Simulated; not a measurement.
## Relative stability

Two relaxed structures of C₃H₄F (charge -1), singlet (PBE0-D4/def2-TZVPD; forces vanish, vibrations not checked).

A:

```
8
angstrom
C -0.9576 1.0198 0.0901
C -0.2645 -0.0834 -0.0540
C 1.1776 -0.3024 -0.3668
F -0.8222 -1.4447 0.0761
H -2.0128 0.8023 0.3212
H 1.6663 0.6657 -0.4791
H 1.3116 -0.8769 -1.2944
H 1.6867 -0.8663 0.4278
```

B:

C1  (-0.874, 0.783, 0.528)
C2  (-0.207, -0.223, -0.137)
C3  (1.120, -0.518, -0.365)
F4  (-1.071, -1.155, -0.709)
H5  (-1.945, 0.890, 0.418)
H6  (-0.316, 1.561, 1.034)
H7  (1.400, -1.479, -0.779)
H8  (1.893, 0.140, 0.010)
(Å)

Basis: def2-TZVPPD; cores frozen in the correlated methods. B3LYP uses VWN-RPA correlation.

(1) Which structure is lower at CCSD(T), and by how much? (To be estimated.)

No T1 diagnostic of these runs exceeds 0.017.

## Answers

(1) By the calculation: B, by 0.411 eV (electronic energy, against the other). By their contacts, A is C₃H₄F ([CH][C]([CH3])[F]), total charge -1 and B is C₃H₄F ([CH2][C]([CH2])[F]), total charge -1.

All methods give the same order:

```csv
method,E(B) − E(A) (eV)
PBE-D4,-0.526
r2SCAN-D4,-0.555
PBE0-D4,-0.584
B3LYP-D4,-0.540
wB97M-V,-0.482
HF,-0.523
MP2,-0.515
CCSD,-0.430
CCSD(T),-0.411
```

Labels in which every atom is bracketed show which atoms are joined, not bond orders.

For scale, one of the runs: CCSD(T)/def2-TZVPPD, 219 basis functions, launched by `dft run in.yaml --threads 2 --pin off --events-out ev --progress --plain --max-ram 4352MiB`. The run took 110 s on 2 CPU threads of an Arm Neoverse V2 (shared host), with 3.5 GiB of host memory at its peak.
